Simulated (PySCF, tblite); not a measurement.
# C₅H₁₀O: protonation, NMR shifts, part 3 of 4

tblite 0.8.0 and PySCF 2.14.0. Atoms count from 0. Earlier steps stand in the parts before.

## 17. NMR shifts: GIAO PBE0/pcSseg-1

Job settings and geometry (Å):

```
{"job": {"kind": "nmr", "xc": "PBE0", "basis": "pcSseg-1", "pop": false}, "charge": 0, "multiplicity": 1}
C      2.065635     0.505615     0.356639
C      0.974301    -0.265127    -0.342993
O      1.193968    -0.924803    -1.330568
C     -0.427883    -0.159871     0.247724
C     -1.247809    -1.400449    -0.066482
C     -1.090348     1.108735    -0.299404
H      2.972416     0.519681    -0.260835
H      2.290500     0.014895     1.318272
H      1.747231     1.532828     0.590986
H     -0.323198    -0.044511     1.341826
H     -1.301102    -1.552642    -1.154361
H     -2.270775    -1.303710     0.327502
H     -0.794867    -2.303796     0.368882
H     -1.192873     1.043621    -1.394124
H     -2.096532     1.232549     0.129125
H     -0.513389     2.016837    -0.065808
```

Level: GIAO PBE0/pcSseg-1 NMR shielding, non-relativistic, gas phase.

Log:

```text
coarse grid: 12720 points
cycle   1  E = -271.2450617943  dE =  5.485e-01  |g| = 8.037e-01  |ddm| = 3.310e+00
cycle   2  E = -270.8884744055  dE =  3.566e-01  |g| = 1.583e+00  |ddm| = 2.407e+00
cycle   3  E = -271.3720716782  dE = -4.836e-01  |g| = 1.813e-01  |ddm| = 1.875e+00
cycle   4  E = -271.3795534249  dE = -7.482e-03  |g| = 5.316e-02  |ddm| = 1.767e-01
cycle   5  E = -271.3801860974  dE = -6.327e-04  |g| = 1.009e-02  |ddm| = 4.853e-02
cycle   6  E = -271.3802064933  dE = -2.040e-05  |g| = 3.669e-03  |ddm| = 1.005e-02
cycle   7  E = -271.3802094008  dE = -2.907e-06  |g| = 7.981e-04  |ddm| = 3.960e-03
final grid: 120968 points
cycle   8  E = -271.4271615828  dE = -2.186e-05  |g| = 1.239e-02  |ddm| = 2.726e-02
cycle   9  E = -271.4270884586  dE =  7.312e-05  |g| = 2.317e-02  |ddm| = 2.594e-02
cycle  10  E = -271.4271922655  dE = -1.038e-04  |g| = 2.519e-03  |ddm| = 1.840e-02
cycle  11  E = -271.4271936083  dE = -1.343e-06  |g| = 1.559e-04  |ddm| = 1.977e-03
cycle  12  E = -271.4271936128  dE = -4.518e-09  |g| = 8.302e-05  |ddm| = 2.804e-04
cycle  13  E = -271.4271936145  dE = -1.642e-09  |g| = 1.596e-05  |ddm| = 8.334e-05
cycle  14  E = -271.4271936145  dE = -6.582e-11  |g| = 2.998e-06  |ddm| = 1.669e-05
converged SCF energy = -271.4271936145

GIAO shielding tensors (ppm)
atom      isotropic    diamagn.    paramagn.     s11        s22        s33       span
  0 C      154.696     252.051     -97.355    131.051    143.932    189.103     58.052
  1 C      -30.955     250.386    -281.341   -118.813    -72.716     98.663    217.477
  2 O     -333.379     401.084    -734.463   -930.418   -430.376    360.657   1291.076
  3 C      142.513     250.821    -108.308    126.709    135.613    165.216     38.507
  4 C      166.313     246.264     -79.951    154.852    160.479    183.609     28.757
  5 C      162.307     247.833     -85.526    147.974    154.117    184.830     36.856
  6 H       29.440      28.716       0.724     26.041     27.491     34.788      8.748
  7 H       29.297      29.430      -0.133     26.183     28.296     33.410      7.227
  8 H       28.731      30.523      -1.792     25.066     29.862     31.265      6.199
  9 H       29.031      33.812      -4.782     25.225     28.796     33.071      7.846
 10 H       29.756      30.298      -0.541     26.252     27.920     35.096      8.844
 11 H       30.673      29.703       0.970     26.509     28.791     36.718     10.209
 12 H       30.406      29.801       0.604     26.154     27.783     37.280     11.126
 13 H       30.477      30.582      -0.105     26.927     28.730     35.774      8.847
 14 H       30.163      30.104       0.059     26.378     27.916     36.193      9.815
 15 H       30.012      30.689      -0.677     25.535     28.827     35.675     10.140
```

It took 10 s on 1 thread of Arm Neoverse V2, shared host; peak memory 1 GiB.

The references, computed at this level on geometries of the same kind, shield at (ppm): 1H TMS 31.27, 13C TMS 184.4, 17O H2O 334.6. Their shielding less the atom's gives the shift. The references are single molecules in the gas phase, so shifts against H2O, NH3, PH3, H3PO4 or CFCl3 are not on the usual liquid scales and can be off by tens of ppm. Atoms listed in one row are averaged.

| atoms | environment | σ (ppm) | δ (ppm) | δ scaled to CDCl3 |
| --- | --- | --- | --- | --- |
| C1 | ketone carbonyl carbon | -31.0 | 215.4 | 208.6 |
| C3 | sp3 CH α to a carbonyl | 142.5 | 41.9 | 40.2 |
| C0 | methyl carbon α to a carbonyl | 154.7 | 29.7 | 28.3 |
| C4, C5 | methyl carbon | 164.3 | 20.1 | 19.0 |
| H9 | hydrogen on an sp3 CH α to a carbonyl | 29.03 | 2.24 | 2.34 |
| H6, H7, H8 | hydrogen on a methyl carbon α to a carbonyl | 29.16 | 2.11 | 2.22 |
| H10, H11, H12, H13, H14, H15 | hydrogen on a methyl carbon | 30.25 | 1.02 | 1.18 |
| O2 | ketone oxygen | -333.4 | 667.9 | – |

The scaled column applies a straight-line fit of computed shieldings to shifts measured in CDCl3 (root-mean-square error 0.21 ppm for H, 2.0 ppm for C).

## 18. NMR shifts (C₅H₁₁O+, CC(=[OH+])C(C)C, multiplicity 1): GIAO PBE0/pcSseg-1

Job settings and geometry (Å):

```
{"job": {"kind": "nmr", "xc": "PBE0", "basis": "pcSseg-1", "pop": false}, "charge": 1, "multiplicity": 1}
C      2.038388     0.678463     0.442974
C      0.997705    -0.208593    -0.079590
O      1.373142    -1.062396    -0.942964
C     -0.419019    -0.144506     0.343222
C     -1.189989    -1.425528     0.054905
C     -1.041643     1.090310    -0.356954
H      2.841201     0.837517    -0.289492
H      2.483740     0.146498     1.307743
H      1.627232     1.622333     0.820400
H     -0.405358     0.066711     1.427173
H     -1.299020    -1.615635    -1.028499
H     -2.214938    -1.330183     0.438279
H     -0.744858    -2.306027     0.543583
H     -1.038274     0.971064    -1.450238
H     -2.085549     1.173926    -0.024683
H     -0.528535     2.026396    -0.099544
H      0.644167    -1.662276    -1.206893
```

With the program's defaults for keys left out, this is: GIAO PBE0/pcSseg-1 NMR shielding, non-relativistic, gas phase.

Log:

```text
coarse grid: 13336 points
cycle   1  E = -271.6328746470  dE =  8.911e-01  |g| = 6.081e-01  |ddm| = 3.378e+00
cycle   2  E = -271.5494504973  dE =  8.342e-02  |g| = 9.206e-01  |ddm| = 1.032e+00
cycle   3  E = -271.7076032884  dE = -1.582e-01  |g| = 1.246e-01  |ddm| = 5.851e-01
cycle   4  E = -271.7104927840  dE = -2.889e-03  |g| = 4.558e-02  |ddm| = 1.174e-01
cycle   5  E = -271.7109194456  dE = -4.267e-04  |g| = 7.982e-03  |ddm| = 3.690e-02
cycle   6  E = -271.7109326314  dE = -1.319e-05  |g| = 2.616e-03  |ddm| = 8.413e-03
cycle   7  E = -271.7109342053  dE = -1.574e-06  |g| = 3.702e-04  |ddm| = 2.142e-03
final grid: 126344 points
cycle   8  E = -271.7558477731  dE = -3.594e-05  |g| = 1.004e-02  |ddm| = 3.048e-02
cycle   9  E = -271.7558216642  dE =  2.611e-05  |g| = 1.541e-02  |ddm| = 1.643e-02
cycle  10  E = -271.7558691139  dE = -4.745e-05  |g| = 1.916e-03  |ddm| = 1.027e-02
cycle  11  E = -271.7558698237  dE = -7.098e-07  |g| = 1.471e-04  |ddm| = 1.205e-03
cycle  12  E = -271.7558698280  dE = -4.308e-09  |g| = 7.800e-05  |ddm| = 2.378e-04
cycle  13  E = -271.7558698294  dE = -1.382e-09  |g| = 2.091e-05  |ddm| = 7.878e-05
cycle  14  E = -271.7558698295  dE = -1.100e-10  |g| = 2.968e-06  |ddm| = 1.891e-05
converged SCF energy = -271.7558698295

GIAO shielding tensors (ppm)
atom      isotropic    diamagn.    paramagn.     s11        s22        s33       span
  0 C      153.441     250.814     -97.373    124.497    154.527    181.300     56.803
  1 C      -78.726     261.233    -339.960   -250.911    -96.070    110.801    361.712
  2 O        3.227     389.740    -386.513   -241.522    -33.428    284.630    526.153
  3 C      136.430     253.526    -117.097    107.538    140.083    161.667     54.129
  4 C      172.599     250.529     -77.930    159.896    166.258    191.643     31.747
  5 C      159.974     249.329     -89.355    136.232    157.823    185.866     49.634
  6 H       27.837      26.460       1.378     23.786     25.819     33.906     10.120
  7 H       28.122      26.257       1.865     24.796     25.267     34.304      9.508
  8 H       27.712      29.294      -1.582     23.704     28.493     30.939      7.235
  9 H       27.895      33.299      -5.405     24.035     27.425     32.223      8.187
 10 H       30.168      31.269      -1.101     26.896     27.850     35.759      8.863
 11 H       29.078      28.796       0.281     24.312     26.754     36.167     11.855
 12 H       29.939      30.000      -0.060     25.481     26.646     37.691     12.211
 13 H       30.111      30.676      -0.564     26.087     28.323     35.924      9.837
 14 H       28.896      29.439      -0.543     24.651     26.621     35.416     10.765
 15 H       29.417      30.313      -0.897     24.659     27.909     35.682     11.023
 16 H       20.173      32.790     -12.617     15.027     21.107     24.385      9.359
```

Run time: 11 s. Hardware: 1 thread of Arm Neoverse V2, shared host; peak memory 1.1 GiB.

Shifts follow as δ = σ(reference) − σ, with reference shieldings (ppm) from runs at the same level and on the same kind of geometry: 1H TMS 31.27, 13C TMS 184.4, 17O H2O 334.6. The references are single molecules in the gas phase, so shifts against H2O, NH3, PH3, H3PO4 or CFCl3 are not on the usual liquid scales and can be off by tens of ppm. Atoms listed in one row are averaged.

| atoms | environment | σ (ppm) | δ (ppm) |
| --- | --- | --- | --- |
| C1 | carbon bonded to 2 C, O | -78.7 | 263.1 |
| C3 | carbon bonded to 3 C, H | 136.4 | 48.0 |
| C0 | carbon bonded to C, 3 H | 153.4 | 31.0 |
| C4, C5 | carbon bonded to C, 3 H | 166.3 | 18.1 |
| H16 | hydrogen on an oxygen bonded to C | 20.17 | 11.09 |
| H6, H7, H8 | hydrogen on a carbon bonded to C | 27.89 | 3.38 |
| H9 | hydrogen on a carbon bonded to 3 C | 27.89 | 3.37 |
| H10, H11, H12, H13, H14, H15 | hydrogen on a carbon bonded to C | 29.60 | 1.67 |
| O2 | oxygen bonded to C, H | 3.2 | 331.3 |

## 19. Spectra of the species

Job settings and geometry (Å):

```
{"job": {"kind": "pa", "geom": {"xc": "PBE0", "basis": "def2-SVP", "d3": "d3bj", "grid": 1}, "hess": 1, "level": {"xc": "wB97X", "basis": "def2-TZVP", "d3": "d3bj", "solvents": ["tetrahydrofuran", "1,4-dioxane"]}, "spectra": true}, "charge": 0, "multiplicity": 1}
C      2.065635     0.505615     0.356639
C      0.974301    -0.265127    -0.342993
O      1.193968    -0.924803    -1.330568
C     -0.427883    -0.159871     0.247724
C     -1.247809    -1.400449    -0.066482
C     -1.090348     1.108735    -0.299404
H      2.972416     0.519681    -0.260835
H      2.290500     0.014895     1.318272
H      1.747231     1.532828     0.590986
H     -0.323198    -0.044511     1.341826
H     -1.301102    -1.552642    -1.154361
H     -2.270775    -1.303710     0.327502
H     -0.794867    -2.303796     0.368882
H     -1.192873     1.043621    -1.394124
H     -2.096532     1.232549     0.129125
H     -0.513389     2.016837    -0.065808
```

Log:

```text
nmr CC(=O)C(C)C +0: GIAO PBE0/pcSseg-1 NMR shielding, non-relativistic, gas phase
nmr CC(=[OH+])C(C)C +1: GIAO PBE0/pcSseg-1 NMR shielding, non-relativistic, gas phase
```

Run time: 22 s. Hardware: 1 thread of Arm Neoverse V2, shared host; peak memory 1.1 GiB.

This step only lists the spectra that were run on the species above.

## 20. Single point (C₅H₁₀O): TPSS-D3(BJ)/ma-def2-SVP

Geometry: PBE0-D3(BJ)/def2-SVP.

Settings changed since step 19:

```diff
@@ -1,2 +1,2 @@
-{"job": {"kind": "pa", "geom": {"xc": "PBE0", "basis": "def2-SVP", "d3": "d3bj", "grid": 1}, "hess": 1, "level": {"xc": "wB97X", "basis": "def2-TZVP", "d3": "d3bj", "solvents": ["tetrahydrofuran", "1,4-dioxane"]}, "spectra": true}, "charge": 0, "multiplicity": 1}
+{"job": {"kind": "sp", "xc": "TPSS", "basis": "ma-def2-SVP", "d3": "d3bj", "grid": 3}, "charge": 0, "multiplicity": 1}
 C      2.065635     0.505615     0.356639
```

Log:

```text
coarse grid: 55800 points
cycle   1  E = -271.4879631609  dE =  3.416e-01  |g| = 8.606e-01  |ddm| = 4.885e+00
cycle   2  E = -270.5560217068  dE =  9.319e-01  |g| = 2.185e+00  |ddm| = 2.525e+01
cycle   3  E = -271.6224152351  dE = -1.066e+00  |g| = 3.460e-01  |ddm| = 2.520e+01
cycle   4  E = -271.6502077022  dE = -2.779e-02  |g| = 1.103e-01  |ddm| = 5.495e-01
cycle   5  E = -271.6530443163  dE = -2.837e-03  |g| = 2.419e-02  |ddm| = 1.949e-01
cycle   6  E = -271.6531843855  dE = -1.401e-04  |g| = 7.866e-03  |ddm| = 5.190e-02
cycle   7  E = -271.6531996219  dE = -1.524e-05  |g| = 1.252e-03  |ddm| = 1.094e-02
cycle   8  E = -271.6531999896  dE = -3.677e-07  |g| = 2.762e-04  |ddm| = 2.979e-03
final grid: 182752 points
cycle   9  E = -271.6532550138  dE = -7.813e-08  |g| = 4.544e-04  |ddm| = 8.628e-03
cycle  10  E = -271.6532548281  dE =  1.857e-07  |g| = 1.037e-03  |ddm| = 2.618e-03
cycle  11  E = -271.6532550575  dE = -2.294e-07  |g| = 2.035e-04  |ddm| = 1.474e-03
cycle  12  E = -271.6532550663  dE = -8.840e-09  |g| = 2.542e-05  |ddm| = 3.144e-04
converged SCF energy = -271.6532550663
```

It took 18 s on 1 thread of Arm Neoverse V2, shared host; peak memory 0.86 GiB.

## 21. Single point (C₅H₁₁O+, CC(=[OH+])C(C)C, multiplicity 1): TPSS-D3(BJ)/ma-def2-SVP

Geometry: PBE0-D3(BJ)/def2-SVP.

Job settings and geometry (Å):

```
{"job": {"kind": "sp", "xc": "TPSS", "basis": "ma-def2-SVP", "d3": "d3bj", "grid": 3}, "charge": 1, "multiplicity": 1}
C      2.038388     0.678463     0.442974
C      0.997705    -0.208593    -0.079590
O      1.373142    -1.062396    -0.942964
C     -0.419019    -0.144506     0.343222
C     -1.189989    -1.425528     0.054905
C     -1.041643     1.090310    -0.356954
H      2.841201     0.837517    -0.289492
H      2.483740     0.146498     1.307743
H      1.627232     1.622333     0.820400
H     -0.405358     0.066711     1.427173
H     -1.299020    -1.615635    -1.028499
H     -2.214938    -1.330183     0.438279
H     -0.744858    -2.306027     0.543583
H     -1.038274     0.971064    -1.450238
H     -2.085549     1.173926    -0.024683
H     -0.528535     2.026396    -0.099544
H      0.644167    -1.662276    -1.206893
```

Log:

```text
coarse grid: 58272 points
cycle   1  E = -271.8855602604  dE =  6.352e-01  |g| = 6.697e-01  |ddm| = 4.983e+00
cycle   2  E = -271.6422438399  dE =  2.433e-01  |g| = 1.285e+00  |ddm| = 2.604e+00
cycle   3  E = -271.9722528895  dE = -3.300e-01  |g| = 2.332e-01  |ddm| = 1.398e+00
cycle   4  E = -271.9844107087  dE = -1.216e-02  |g| = 7.096e-02  |ddm| = 4.436e-01
cycle   5  E = -271.9854571959  dE = -1.046e-03  |g| = 2.247e-02  |ddm| = 1.323e-01
cycle   6  E = -271.9855793852  dE = -1.222e-04  |g| = 5.844e-03  |ddm| = 4.145e-02
cycle   7  E = -271.9855881980  dE = -8.813e-06  |g| = 8.698e-04  |ddm| = 1.261e-02
final grid: 192560 points
cycle   8  E = -271.9856469163  dE =  8.808e-08  |g| = 1.280e-03  |ddm| = 9.690e-03
cycle   9  E = -271.9856459990  dE =  9.173e-07  |g| = 2.494e-03  |ddm| = 3.988e-03
cycle  10  E = -271.9856472456  dE = -1.247e-06  |g| = 3.824e-04  |ddm| = 2.436e-03
cycle  11  E = -271.9856472801  dE = -3.453e-08  |g| = 5.209e-05  |ddm| = 6.062e-04
cycle  12  E = -271.9856472808  dE = -6.871e-10  |g| = 6.464e-06  |ddm| = 1.034e-04
converged SCF energy = -271.9856472808
```

It took 21 s on 1 thread of Arm Neoverse V2, shared host; peak memory 0.86 GiB.

## 22. Protonation: TPSS-D3(BJ)/ma-def2-SVP

This step combines the energies above: geometries from PBE0-D3(BJ)/def2-SVP, zero-point and thermal terms from PBE0-D3(BJ)/def2-SVP.

Job settings and geometry (Å):

```
{"job": {"kind": "pa", "geom": {"xc": "PBE0", "basis": "def2-SVP", "d3": "d3bj", "grid": 1}, "hess": 1, "level": {"xc": "TPSS", "basis": "ma-def2-SVP", "d3": "d3bj", "grid": 3}}, "charge": 0, "multiplicity": 1}
C      2.065635     0.505615     0.356639
C      0.974301    -0.265127    -0.342993
O      1.193968    -0.924803    -1.330568
C     -0.427883    -0.159871     0.247724
C     -1.247809    -1.400449    -0.066482
C     -1.090348     1.108735    -0.299404
H      2.972416     0.519681    -0.260835
H      2.290500     0.014895     1.318272
H      1.747231     1.532828     0.590986
H     -0.323198    -0.044511     1.341826
H     -1.301102    -1.552642    -1.154361
H     -2.270775    -1.303710     0.327502
H     -0.794867    -2.303796     0.368882
H     -1.192873     1.043621    -1.394124
H     -2.096532     1.232549     0.129125
H     -0.513389     2.016837    -0.065808
```

Output (the driver's rows laid out field by field):

```text
protonation site by site, TPSS-D3(BJ)/ma-def2-SVP // PBE0-D3(BJ)/def2-SVP

row 1
  formula                 C5H11O
  charge                  1
  multiplicity            1
  smiles                  CC(=[OH+])C(C)C
  kept                    yes
  pieces                  1
  point_group             C1
  atom                    2
  element                 O
  electronic              872.7
  enthalpy                845.54
  free_energy             813.48
  share_gas               1.0
```

Wall time 39 s (1 thread of Arm Neoverse V2, shared host); peak memory 0.86 GiB.

Energy given off on adding a proton (kJ/mol, gas phase, 298 K for the thermal columns):

| site | product | electronic | enthalpy | free energy |
| --- | --- | --- | --- | --- |
| O2 | CC(=[OH+])C(C)C | 872.7 | 845.5 | 813.5 |

## 23. Single point (C₅H₁₀O): TPSS-D3(BJ)/def2-SVPD

Geometry: PBE0-D3(BJ)/def2-SVP.

Settings changed since step 22:

```diff
@@ -1,2 +1,2 @@
-{"job": {"kind": "pa", "geom": {"xc": "PBE0", "basis": "def2-SVP", "d3": "d3bj", "grid": 1}, "hess": 1, "level": {"xc": "TPSS", "basis": "ma-def2-SVP", "d3": "d3bj", "grid": 3}}, "charge": 0, "multiplicity": 1}
+{"job": {"kind": "sp", "xc": "TPSS", "basis": "def2-SVPD", "d3": "d3bj", "grid": 3}, "charge": 0, "multiplicity": 1}
 C      2.065635     0.505615     0.356639
```

Log:

```text
coarse grid: 55800 points
cycle   1  E = -271.4916119026  dE =  3.324e-01  |g| = 8.760e-01  |ddm| = 5.670e+00
cycle   2  E = -270.6011302532  dE =  8.905e-01  |g| = 2.162e+00  |ddm| = 7.894e+00
cycle   3  E = -271.6288015580  dE = -1.028e+00  |g| = 3.573e-01  |ddm| = 7.548e+00
cycle   4  E = -271.6585787474  dE = -2.978e-02  |g| = 1.002e-01  |ddm| = 5.828e-01
cycle   5  E = -271.6609011107  dE = -2.322e-03  |g| = 2.503e-02  |ddm| = 1.844e-01
cycle   6  E = -271.6610503807  dE = -1.493e-04  |g| = 7.811e-03  |ddm| = 5.926e-02
cycle   7  E = -271.6610654064  dE = -1.503e-05  |g| = 1.237e-03  |ddm| = 1.399e-02
cycle   8  E = -271.6610657621  dE = -3.557e-07  |g| = 2.988e-04  |ddm| = 3.317e-03
final grid: 182752 points
cycle   9  E = -271.6611148563  dE = -1.560e-07  |g| = 5.044e-04  |ddm| = 1.539e-02
cycle  10  E = -271.6611146264  dE =  2.298e-07  |g| = 1.156e-03  |ddm| = 2.526e-03
cycle  11  E = -271.6611149105  dE = -2.840e-07  |g| = 2.245e-04  |ddm| = 1.503e-03
cycle  12  E = -271.6611149213  dE = -1.081e-08  |g| = 2.722e-05  |ddm| = 3.359e-04
cycle  13  E = -271.6611149215  dE = -1.863e-10  |g| = 5.417e-06  |ddm| = 5.357e-05
converged SCF energy = -271.6611149215
```

Run time: 30 s. Hardware: 1 thread of Arm Neoverse V2, shared host; peak memory 0.75 GiB.

[end of part 3 of 4]
